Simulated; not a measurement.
Starting geometry of a relaxation: BeCl2 (intended: SMILES [Cl][Be][Cl]), bond Be1-Cl3 stretched by 0.5 A.

```xyz
3

Be     0.1180     0.0301    -0.1134
Cl     1.3834     0.3366    -1.3005
Cl    -1.5013    -0.3667     1.4139
```
Charge 0, spin multiplicity 1.

Level of theory: PBE-D3(BJ)/def2-TZVP, restricted.

After 6 energy evaluations the energy has fallen by 102.2 kJ/mol and the intended bonds are there. The end point (D∞h): minimum.

Final geometry:
Bonds (Å): Be1–Cl2 1.809, Be1–Cl3 1.809; angles (°): Cl2–Be1–Cl3 180.0.

Bonds are judged by distance (1.2 times the sum of covalent radii, 1.32 for bridging hydrogen, 1.5 where pieces are held stiffly; atoms across a flat four-ring of two O, N, S or halogen bridges, and doubly bridged s-block atoms, are not joined).
